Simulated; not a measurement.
The input, for the program:

```yaml
crystal:
  periodic: [false, false, false]
  atoms:
    - {symbol: Se, position_ang: [0.000000, 0.000000, 0.000000]}
    - {symbol: Na, position_ang: [0.000000, 0.000000, 2.604000]}
basis:
  gaussian: {orbitals: cc-pVDZ}
total_charge: 1
magnetization: {spin_polarized: false, initial_magnetization: 2}
correlation: {method: bccd_t, electrons: outside_noble_gas}
```

```sh
$ dft run in.yaml --threads 1 --pin off --events-out ev --progress --plain --max-ram 2393MiB
```

Log:

```
496 factors; integrals over basis functions are off by at most 2.5e-4 eV
mean field evaluation 1: about -69701.0054 eV, gradient 9.7e0 eV
mean field evaluation 2: about -69701.0162 eV, gradient 9.7e0 eV
mean field evaluation 4: about -69701.2846 eV, gradient 3.7e-1 eV
mean field evaluation 8: about -69701.2847 eV, gradient 3.1e-4 eV
mean field evaluation 16: about -69700.6418 eV, gradient 3.3e0 eV
mean field evaluation 32: about -69700.7643 eV, gradient 3.9e-1 eV
mean field evaluation 64: about -69700.7154 eV, gradient 7.2e-2 eV
mean field evaluation 96: about -69700.7156 eV, gradient 1.0e-2 eV
mean field -69701.28474897 eV, -2561.4749692968 hartree, gradient 3.0e-6 eV, S^2 2.000000; 8 other end points of the search recorded, 0 dependent functions left out
mean field evaluation 128: about -69701.3931 eV, gradient 1.4e-1 eV
determinant -69701.28474897 eV, -2561.4749692968 hartree, with singles and doubles -69703.77898508 eV, -2561.5666307833 hartree
determinant -69700.71555161 eV, -2561.4540516797 hartree, with singles and doubles -69703.22002371 eV, -2561.5460893320 hartree
19 core orbitals not correlated: weight in the atoms' cores, before any rotation towards them, 1.000 or more for the frozen orbitals, at most 0.000 for the correlated occupied ones
reference -69701.28474897 eV, -2561.4749692968 hartree; 4, 2 occupied and 22, 24 virtual orbitals, 496 factors
second order -2.01949463 eV of doubles, -0.06834150 eV of singles
cycle   1  -2.49886834 eV  change   -3.7e-2 eV  update   1.0e-2
cycle   2  -2.50133503 eV  change   -2.5e-3 eV  update   3.6e-3
cycle   3  -2.50179382 eV  change   -4.6e-4 eV  update   1.7e-3
cycle   4  -2.50178579 eV  change    8.0e-6 eV  update   5.7e-4
cycle   5  -2.50179102 eV  change   -5.2e-6 eV  update   2.1e-4
cycle   6  -2.50182655 eV  change   -3.6e-5 eV  update   9.8e-5
cycle   7  -2.50184074 eV  change   -1.4e-5 eV  update   3.9e-5
cycle   8  -2.50184049 eV  change    2.4e-7 eV  update   1.4e-5
cycle   9  -2.50183991 eV  change    5.9e-7 eV  update   4.1e-6
perturbative correction -0.03082053 eV, -0.0011326335 hartree
Total energy: -69703.81740940 eV, -2561.5680428511 hartree
```

For the same geometry and basis full CI lies 9.9 meV lower.

Ran on 1 thread of AMD EPYC 7B13, shared host: 2.4 s wall, 0.11 GiB peak host memory.
